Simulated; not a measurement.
Volume per atom (Å³) in related cells

A. Ti (hcp, P6₃/mmc)
B. Zr (hcp, P6₃/mmc)
C. Hf (hcp, P6₃/mmc)

Computed with an electronic-structure code (plane waves, PAW), its PAW set soft_1. Each column's cells are at rest at that level. The structures are the rest points that the relaxations reached, not proven lowest.

```csv
cell,PBE,r2SCAN (own geometry)
A,17.41,17.33
B,23.41,23.51
C,22.55,22.36
```

With PBE the value is lowest for A and highest for B. With r2SCAN (own geometry) the value is lowest for A and highest for B.

The program is a quantum-chemistry and plane-wave code.
